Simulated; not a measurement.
Name a neutral molecule of C, F, N and H with HOMO energy (ωB97M-V/def2-TZVPP) between -10.55 and -10.25 eV and HOMO–LUMO gap (B3LYP/def2-TZVPP) between 6.40 and 6.70 eV (PBE0-D4/def2-TZVP geometry).

`FC1C=NC1` (-10.28 eV, 6.51 eV); `FC1C=N1` (-10.55 eV, 6.59 eV). Other molecules can fit too; these were computed, each in one conformer that needn't be the lowest.

B3LYP here is the variant with VWN-RPA as its local correlation; programs differ in this.

Wall times of runs on species here: PBE0-D4/def2-TZVP vibrational analysis (2 runs), 44 s to 1.9 min each. They ran on 2 threads of Arm Neoverse V1 or Arm Neoverse V2. Shared hosts; development build.
